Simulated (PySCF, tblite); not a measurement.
# GaCl3: Lewis adducts, NMR shifts

Aim: compute the Lewis adducts, NMR shifts of GaCl3 (`[Cl][Ga]([Cl])[Cl]`).

Programs: tblite 0.8.0 and PySCF 2.14.0, with routines of our own; each step states its level. All values are computed. Atoms count from 0.

## Step 1: The system as given

4 atoms, charge 0, multiplicity 1; geometry from: start built from the parent or by distance geometry.

## Step 2: Optimising the geometry with GFN2-xTB

The job: settings as JSON, then the geometry in Å.

```
{"job": {"kind": "relax", "xc": "GFN2-xTB", "basis": "xTB"}, "charge": 0, "multiplicity": 1}
Cl    -1.073000     1.903100    -0.046100
Ga     0.083900    -0.030900     0.111200
Cl     2.493800    -0.177000    -0.046200
Cl    -1.484300    -1.685600    -0.064600
```

On the command line:

```bash
$ OMP_NUM_THREADS=1 python redox_run.py task.json out
```

The driver reads the jobs from task.json and runs them one after another.

Output:

```text
step      E/eV     max force
  0    -408.43563    2.155
  1    -408.56150    2.068
  2    -409.14083    0.950
  3    -409.16364    0.848
  4    -409.20801    0.317
  5    -409.21295    0.320
  6    -409.23574    0.358
  7    -409.25503    0.333
  8    -409.27383    0.242
  9    -409.27646    0.147
 10    -409.27707    0.099
 11    -409.27741    0.082
 12    -409.27791    0.086
 13    -409.27853    0.099
 14    -409.27902    0.077
 15    -409.27921    0.032
 16    -409.27924    0.012
 17    -409.27925    0.005
```

Along the way:

| step | energy from step 0 (eV) | largest force (eV/Å) |
| --- | --- | --- |
| 0 | 0.0000 | 2.1553 |
| 1 | -0.1259 | 2.0682 |
| 2 | -0.7052 | 0.9503 |
| 3 | -0.7280 | 0.8476 |
| 4 | -0.7724 | 0.3168 |
| 5 | -0.7773 | 0.3203 |
| 6 | -0.8001 | 0.3583 |
| 7 | -0.8194 | 0.3331 |
| 8 | -0.8382 | 0.2420 |
| 9 | -0.8408 | 0.1466 |
| 10 | -0.8414 | 0.0990 |
| 11 | -0.8418 | 0.0820 |
| 12 | -0.8423 | 0.0865 |
| 13 | -0.8429 | 0.0988 |
| 14 | -0.8434 | 0.0772 |
| 15 | -0.8436 | 0.0322 |
| 16 | -0.8436 | 0.0120 |
| 17 | -0.8436 | 0.0050 |

Distances of close pairs at the start and the end, largest changes first:

| bond | before (Å) | after (Å) | change (Å) |
| --- | --- | --- | --- |
| Ga1–Cl2 | 2.419 | 2.089 | -0.331 |
| Ga1–Cl3 | 2.287 | 2.089 | -0.198 |
| Cl0–Ga1 | 2.259 | 2.089 | -0.170 |

The end geometry stands in the next job.

## Step 3: Infrared spectrum with GFN2-xTB

The job: settings as JSON, then the geometry in Å.

```
{"job": {"kind": "ir", "xc": "GFN2-xTB", "basis": "xTB"}, "charge": 0, "multiplicity": 1}
Cl    -0.864384     1.900605    -0.008727
Ga     0.004538     0.001023    -0.011363
Cl     2.084593    -0.189633    -0.001522
Cl    -1.204278    -1.702449    -0.024096
```

Output:

```text
mode    cm-1     km/mol
  1     104.9      8.89
  2     105.2      8.80
  3     125.2      2.63
  4     319.6      0.00
  5     399.4     45.19
  6     399.8     45.38
ZPE 8.698  H(298)-E 26.892  G(298)-E -71.265 kJ/mol  S 329.22 J/(mol K)
```

The strongest bands and the atoms that carry them (share of the mass-weighted mode):

| cm⁻¹ | km/mol | atoms |
| --- | --- | --- |
| 105 | 8.9 | Cl3 46 %, Cl2 19 %, Ga1 18 %, Cl0 17 % |
| 105 | 8.8 | Cl0 38 %, Cl2 36 %, Ga1 18 % |
| 125 | 2.6 | Ga1 60 %, Cl3 13 %, Cl2 13 %, Cl0 13 % |
| 399 | 45.2 | Ga1 42 %, Cl0 33 %, Cl2 23 % |
| 400 | 45.4 | Ga1 42 %, Cl3 37 %, Cl2 15 % |

## Step 4: Relaxing the molecule at PBE0-D3(BJ)/ma-def2-SVP

The job: settings as JSON, then the geometry in Å.

```
{"job": {"xc": "PBE0", "basis": "ma-def2-SVP", "d3": "d3bj", "grid": 1, "kind": "geom"}, "charge": 0, "multiplicity": 1}
Cl    -0.864384     1.900605    -0.008727
Ga     0.004538     0.001023    -0.011363
Cl     2.084593    -0.189633    -0.001522
Cl    -1.204278    -1.702449    -0.024096
```

Output:

```text
step   0  E = -3304.25276217  max force = 0.014820
step   1  E = -3304.25397969  max force = 0.006246
step   2  E = -3304.25434244  max force = 0.001091
step   3  E = -3304.25435164  max force = 0.000607
step   4  E = -3304.25435397  max force = 0.000492
step   5  E = -3304.25435572  max force = 0.000345
optimisation converged
```

It took 15 s on 1 thread of Intel Xeon 6975P-C, shared host.

Step by step:

| step | energy from step 0 (eV) | largest force component (eV/Å) |
| --- | --- | --- |
| 0 | 0.0000 | 0.7621 |
| 1 | -0.0331 | 0.3212 |
| 2 | -0.0430 | 0.0561 |
| 3 | -0.0433 | 0.0312 |
| 4 | -0.0433 | 0.0253 |
| 5 | -0.0434 | 0.0177 |

Distances of close pairs at the start and the end, largest changes first:

| bond | before (Å) | after (Å) | change (Å) |
| --- | --- | --- | --- |
| Ga1–Cl2 | 2.089 | 2.128 | +0.039 |
| Ga1–Cl3 | 2.089 | 2.127 | +0.038 |
| Cl0–Ga1 | 2.089 | 2.126 | +0.037 |

Final coordinates:

| atom | x (Å) | y (Å) | z (Å) |
| --- | --- | --- | --- |
| Cl0 | -0.7632 | 1.9768 | -0.0122 |
| Ga1 | 0.0072 | -0.0047 | -0.0131 |
| Cl2 | 2.1117 | -0.3167 | 0.0256 |
| Cl3 | -1.3429 | -1.6482 | -0.0505 |

| at the end point | value |
| --- | --- |
| point group (found at 0.08 Å tolerance) | D3h |
| rotational constants (GHz, main isotopes) | 2.152, 2.107, 1.065 |
| dipole moment (D) | 0.05 |

## Step 5: Geometry optimisation with GFN2-xTB

This step treats C₃H₆O, `CC(C)=O`.

The job: settings as JSON, then the geometry in Å.

```
{"job": {"kind": "relax", "xc": "GFN2-xTB", "basis": "xTB"}, "charge": 0, "multiplicity": 1}
O      0.129700     1.443500    -1.074200
C      0.049600     0.500800    -0.376900
C     -1.259900    -0.009100     0.077100
C      1.243300    -0.231100     0.121300
H     -1.713500     0.754600     0.746000
H     -1.134100    -0.970600     0.603700
H     -1.881500    -0.094800    -0.859100
H      1.680900    -0.766200    -0.736600
H      1.980900     0.446600     0.611000
H      0.922400    -1.064300     0.842700
```

Output:

```text
step      E/eV     max force
  0    -367.96660    3.062
  1    -368.07877    3.054
  2    -368.15744    0.679
  3    -368.17648    0.429
  4    -368.19822    0.439
  5    -368.20628    0.217
  6    -368.21131    0.187
  7    -368.21533    0.224
  8    -368.21750    0.198
  9    -368.21874    0.100
 10    -368.21963    0.097
 11    -368.22035    0.074
 12    -368.22090    0.075
 13    -368.22144    0.076
 14    -368.22204    0.089
 15    -368.22254    0.062
 16    -368.22283    0.043
 17    -368.22302    0.049
 18    -368.22322    0.059
 19    -368.22342    0.058
 20    -368.22358    0.031
 21    -368.22368    0.031
 22    -368.22379    0.040
 23    -368.22400    0.076
 24    -368.22437    0.109
 25    -368.22492    0.119
 26    -368.22558    0.094
 27    -368.22638    0.110
 28    -368.22752    0.119
 29    -368.22939    0.192
 30    -368.23262    0.281
 31    -368.23758    0.310
 32    -368.24340    0.287
 33    -368.23577    0.494
 34    -368.24920    0.345
 35    -368.25148    0.173
 36    -368.25645    0.139
 37    -368.26034    0.213
 38    -368.26476    0.259
 39    -368.27533    0.183
 40    -368.27683    0.085
 41    -368.27771    0.120
 42    -368.27853    0.096
 43    -368.28012    0.099
 44    -368.28075    0.095
 45    -368.28194    0.068
 46    -368.28245    0.046
 47    -368.28266    0.039
 48    -368.28274    0.024
 49    -368.28281    0.031
 50    -368.28289    0.036
 51    -368.28302    0.036
 52    -368.28322    0.045
 53    -368.28342    0.037
 54    -368.28356    0.027
 55    -368.28362    0.025
 56    -368.28367    0.014
 57    -368.28372    0.018
 58    -368.28374    0.011
 59    -368.28375    0.006
```

Relaxation path: (not every step is listed)

| step | energy from step 0 (eV) | largest force (eV/Å) |
| --- | --- | --- |
| 0 | 0.0000 | 3.0622 |
| 1 | -0.1122 | 3.0536 |
| 2 | -0.1908 | 0.6792 |
| 3 | -0.2099 | 0.4287 |
| 4 | -0.2316 | 0.4390 |
| 5 | -0.2397 | 0.2169 |
| 6 | -0.2447 | 0.1871 |
| 7 | -0.2487 | 0.2244 |
| 8 | -0.2509 | 0.1977 |
| 12 | -0.2543 | 0.0753 |
| 16 | -0.2562 | 0.0432 |
| 20 | -0.2570 | 0.0314 |
| 24 | -0.2578 | 0.1089 |
| 28 | -0.2609 | 0.1195 |
| 32 | -0.2768 | 0.2871 |
| 36 | -0.2898 | 0.1388 |
| 40 | -0.3102 | 0.0847 |
| 44 | -0.3141 | 0.0949 |
| 48 | -0.3161 | 0.0237 |
| 52 | -0.3166 | 0.0452 |
| 54 | -0.3170 | 0.0271 |
| 55 | -0.3170 | 0.0252 |
| 56 | -0.3171 | 0.0136 |
| 57 | -0.3171 | 0.0178 |
| 58 | -0.3171 | 0.0109 |
| 59 | -0.3171 | 0.0065 |

Distances of close pairs at the start and the end, largest changes first:

| bond | before (Å) | after (Å) | change (Å) |
| --- | --- | --- | --- |
| C3–H9 | 1.148 | 1.087 | -0.061 |
| C2–H6 | 1.127 | 1.087 | -0.040 |
| C1–C2 | 1.477 | 1.509 | +0.032 |
| C3–H8 | 1.115 | 1.087 | -0.028 |
| O0–C1 | 1.175 | 1.204 | +0.028 |
| C2–H4 | 1.112 | 1.089 | -0.023 |
| C1–C3 | 1.486 | 1.509 | +0.023 |
| C2–H5 | 1.103 | 1.087 | -0.017 |

The end geometry stands in the next job.

## Step 6: Harmonic vibrations with GFN2-xTB

The job: settings as JSON, then the geometry in Å.

```
{"job": {"kind": "ir", "xc": "GFN2-xTB", "basis": "xTB"}, "charge": 0, "multiplicity": 1}
O      0.184353     1.501683    -1.089086
C      0.066425     0.530569    -0.388001
C     -1.273480    -0.072314    -0.045054
C      1.245613    -0.185437     0.222991
H     -1.506136     0.156551     0.993747
H     -1.247071    -1.153299    -0.155362
H     -2.049063     0.349739    -0.678322
H      1.385837    -1.135442    -0.290085
H      2.147540     0.409765     0.109568
H      1.063747    -0.392507     1.274548
```

Output:

```text
mode    cm-1     km/mol
  1      87.7      0.12
  2     107.5      0.30
  3     377.3      1.24
  4     486.2      0.58
  5     519.3     14.88
  6     840.2      5.10
  7     875.5      0.08
  8     930.9      4.99
  9    1058.8     35.99
 10    1067.7      4.28
 11    1198.6    171.90
 12    1366.0     44.04
 13    1372.7     28.13
 14    1447.3      2.35
 15    1456.1      9.04
 16    1458.2     11.01
 17    1467.4     15.66
 18    1783.8    341.99
 19    3019.6      1.39
 20    3021.4     12.50
 21    3039.2     10.19
 22    3041.7     10.80
 23    3059.0     15.87
 24    3060.2     15.06
ZPE 216.179  H(298)-E 232.781  G(298)-E 145.090 kJ/mol  S 294.12 J/(mol K)
```

The strongest bands and the atoms that carry them (share of the mass-weighted mode):

| cm⁻¹ | km/mol | atoms |
| --- | --- | --- |
| 1059 | 36.0 | C1 29 %, H7 13 %, H4 13 % |
| 1199 | 171.9 | C1 62 %, H8 10 %, H6 10 % |
| 1366 | 44.0 | H7 15 %, H4 15 %, H9 14 %, H5 13 % |
| 1373 | 28.1 | H4 15 %, H7 15 %, H5 15 %, H9 15 % |
| 1467 | 15.7 | H8 25 %, H6 25 %, H7 14 %, H4 14 % |
| 1784 | 342.0 | C1 62 %, O0 36 % |
| 3059 | 15.9 | H6 61 %, H8 30 % |
| 3060 | 15.1 | H8 59 %, H6 27 % |

## Step 7: Relaxing the molecule at PBE0-D3(BJ)/ma-def2-SVP

This step treats C3H6O, `CC(C)=O`.

The job, as its differences from that of step 6:

```diff
@@ -1,2 +1,2 @@
-{"job": {"kind": "ir", "xc": "GFN2-xTB", "basis": "xTB"}, "charge": 0, "multiplicity": 1}
+{"job": {"xc": "PBE0", "basis": "ma-def2-SVP", "d3": "d3bj", "grid": 1, "kind": "geom"}, "charge": 0, "multiplicity": 1}
 O      0.184353     1.501683    -1.089086
```

Output:

```text
step   0  E = -192.79843344  max force = 0.009439
step   1  E = -192.79934960  max force = 0.002218
step   2  E = -192.79935953  max force = 0.000199
optimisation converged
```

Wall time 5 s (1 thread of Intel Xeon 6975P-C, shared host).

The steps of the relaxation:

| step | energy from step 0 (eV) | largest force component (eV/Å) |
| --- | --- | --- |
| 0 | 0.0000 | 0.4854 |
| 1 | -0.0249 | 0.1141 |
| 2 | -0.0252 | 0.0102 |

Close pairs (by a distance rule), those that changed most:

| bond | before (Å) | after (Å) | change (Å) |
| --- | --- | --- | --- |
| C3–H9 | 1.087 | 1.101 | +0.014 |
| C2–H4 | 1.089 | 1.103 | +0.014 |
| C2–H5 | 1.087 | 1.101 | +0.014 |
| C3–H7 | 1.089 | 1.103 | +0.014 |
| C2–H6 | 1.087 | 1.097 | +0.011 |
| C3–H8 | 1.087 | 1.097 | +0.011 |
| O0–C1 | 1.204 | 1.209 | +0.006 |
| C1–C3 | 1.509 | 1.508 | -0.000 |

Final coordinates:

| atom | x (Å) | y (Å) | z (Å) |
| --- | --- | --- | --- |
| O0 | 0.2119 | 1.5170 | -1.0409 |
| C1 | 0.0746 | 0.5240 | -0.3645 |
| C2 | -1.2874 | -0.0561 | -0.0723 |
| C3 | 1.2565 | -0.1966 | 0.2345 |
| H4 | -1.5490 | 0.1590 | 0.9774 |
| H5 | -1.2892 | -1.1513 | -0.1841 |
| H6 | -2.0439 | 0.3952 | -0.7265 |
| H7 | 1.3937 | -1.1607 | -0.2830 |
| H8 | 2.1667 | 0.4050 | 0.1185 |
| H9 | 1.0850 | -0.4268 | 1.2976 |

| at the end point | value |
| --- | --- |
| point group (found at 0.08 Å tolerance) | C2 |
| rotational constants (GHz, main isotopes) | 10.199, 8.557, 4.940 |
| dipole moment (D) | 3.20 |

## Step 8: Single point (GaCl₃): wB97X-D3(BJ)/ma-def2-SVP

Geometry: PBE0-D3(BJ)/ma-def2-SVP.

The job: settings as JSON, then the geometry in Å.

```
{"job": {"kind": "sp", "xc": "wB97X", "basis": "ma-def2-SVP", "d3": "d3bj", "grid": 2}, "charge": 0, "multiplicity": 1}
Cl    -0.763157     1.976820    -0.012216
Ga     0.007236    -0.004737    -0.013120
Cl     2.111714    -0.316720     0.025558
Cl    -1.342878    -1.648236    -0.050513
```

Output:

```text
coarse grid: 26368 points
cycle   1  E = -3304.8451058571  dE = -2.513e-01  |g| = 6.341e-01  |ddm| = 2.363e+00
cycle   2  E = -3304.8647580516  dE = -1.965e-02  |g| = 6.748e-01  |ddm| = 1.329e+00
cycle   3  E = -3304.9350027597  dE = -7.024e-02  |g| = 4.037e-02  |ddm| = 5.803e-01
cycle   4  E = -3304.9354572798  dE = -4.545e-04  |g| = 1.346e-02  |ddm| = 6.717e-02
cycle   5  E = -3304.9355283754  dE = -7.110e-05  |g| = 2.259e-03  |ddm| = 3.416e-02
cycle   6  E = -3304.9355312651  dE = -2.890e-06  |g| = 2.651e-04  |ddm| = 8.709e-03
final grid: 48528 points
cycle   7  E = -3304.9355212343  dE = -5.915e-08  |g| = 1.331e-04  |ddm| = 9.978e-04
cycle   8  E = -3304.9355212412  dE = -6.882e-09  |g| = 8.412e-05  |ddm| = 2.989e-04
converged SCF energy = -3304.9355212412
```

Run time: 1.7 s. Hardware: 1 thread of Intel Xeon 6975P-C, shared host.

## Step 9: Optimising the geometry with GFN2-xTB

This step treats GaHCl3−, `[Cl][GaH-]([Cl])[Cl]`.

The job: settings as JSON, then the geometry in Å.

```
{"job": {"kind": "relax", "xc": "GFN2-xTB", "basis": "xTB"}, "charge": -1, "multiplicity": 1}
Cl    -0.746900     1.970700    -0.017500
Ga    -0.003500     0.003900    -0.036100
Cl     2.129200    -0.324300     0.028700
Cl    -1.345400    -1.633600    -0.071100
H      0.069400    -0.176800     1.605100
```

Output:

```text
step      E/eV     max force
  0    -430.01332    2.169
  1    -430.11889    1.938
  2    -430.50646    1.564
  3    -430.56663    1.486
  4    -430.74216    0.750
  5    -430.78023    0.686
  6    -430.82520    0.519
  7    -430.84838    0.521
  8    -430.86978    0.464
  9    -430.88427    0.159
 10    -430.88594    0.051
 11    -430.88614    0.047
 12    -430.88640    0.044
 13    -430.88679    0.048
 14    -430.88725    0.049
 15    -430.88752    0.038
 16    -430.88761    0.027
 17    -430.88764    0.015
 18    -430.88766    0.014
 19    -430.88768    0.013
 20    -430.88770    0.018
 21    -430.88773    0.019
 22    -430.88776    0.018
 23    -430.88780    0.011
 24    -430.88781    0.003
```

Relaxation path:

| step | energy from step 0 (eV) | largest force (eV/Å) |
| --- | --- | --- |
| 0 | 0.0000 | 2.1688 |
| 1 | -0.1056 | 1.9379 |
| 2 | -0.4931 | 1.5635 |
| 3 | -0.5533 | 1.4865 |
| 4 | -0.7288 | 0.7497 |
| 5 | -0.7669 | 0.6865 |
| 6 | -0.8119 | 0.5187 |
| 7 | -0.8351 | 0.5205 |
| 8 | -0.8565 | 0.4640 |
| 9 | -0.8709 | 0.1586 |
| 10 | -0.8726 | 0.0511 |
| 11 | -0.8728 | 0.0474 |
| 12 | -0.8731 | 0.0441 |
| 13 | -0.8735 | 0.0478 |
| 14 | -0.8739 | 0.0488 |
| 15 | -0.8742 | 0.0381 |
| 16 | -0.8743 | 0.0270 |
| 17 | -0.8743 | 0.0151 |
| 18 | -0.8743 | 0.0137 |
| 19 | -0.8744 | 0.0127 |
| 20 | -0.8744 | 0.0176 |
| 21 | -0.8744 | 0.0187 |
| 22 | -0.8744 | 0.0178 |
| 23 | -0.8745 | 0.0106 |
| 24 | -0.8745 | 0.0032 |

Close pairs (by a distance rule), those that changed most:

| bond | before (Å) | after (Å) | change (Å) |
| --- | --- | --- | --- |
| Ga1–H4 | 1.653 | 1.566 | -0.087 |
| Cl0–Ga1 | 2.103 | 2.155 | +0.053 |
| Ga1–Cl3 | 2.117 | 2.155 | +0.038 |
| Ga1–Cl2 | 2.159 | 2.155 | -0.004 |

The next job starts from the end point, and lists it.

## Step 10: Infrared spectrum with GFN2-xTB

The job: settings as JSON, then the geometry in Å.

```
{"job": {"kind": "ir", "xc": "GFN2-xTB", "basis": "xTB"}, "charge": -1, "multiplicity": 1}
Cl    -0.704414     1.897609    -0.214069
Ga     0.019901    -0.036090     0.403494
Cl     2.039513    -0.330901    -0.288309
Cl    -1.262449    -1.590750    -0.360078
H      0.010255    -0.100008     1.968075
```

Output:

```text
mode    cm-1     km/mol
  1     108.1      4.60
  2     108.1      4.51
  3     134.6     10.75
  4     303.2     15.25
  5     319.5     93.79
  6     319.6     93.85
  7     562.1    292.11
  8     562.3    291.10
  9    1581.6    290.54
ZPE 23.920  H(298)-E 43.511  G(298)-E -58.561 kJ/mol  S 342.35 J/(mol K)
```

Which atoms move in the most intense modes:

| cm⁻¹ | km/mol | atoms |
| --- | --- | --- |
| 108 | 4.6 | Cl0 44 %, Cl3 26 %, Cl2 15 %, Ga1 14 % |
| 135 | 10.8 | Ga1 46 %, Cl2 18 %, Cl3 18 %, Cl0 18 % |
| 303 | 15.2 | Cl0 29 %, Cl3 29 %, Cl2 29 %, Ga1 13 % |
| 320 | 93.8 | Ga1 41 %, Cl0 39 %, Cl2 12 % |
| 320 | 93.8 | Ga1 41 %, Cl3 31 %, Cl2 28 % |
| 562 | 292.1 | H4 97 % |
| 562 | 291.1 | H4 97 % |
| 1582 | 290.5 | H4 99 % |

(Part 1 of 4 ends here.)
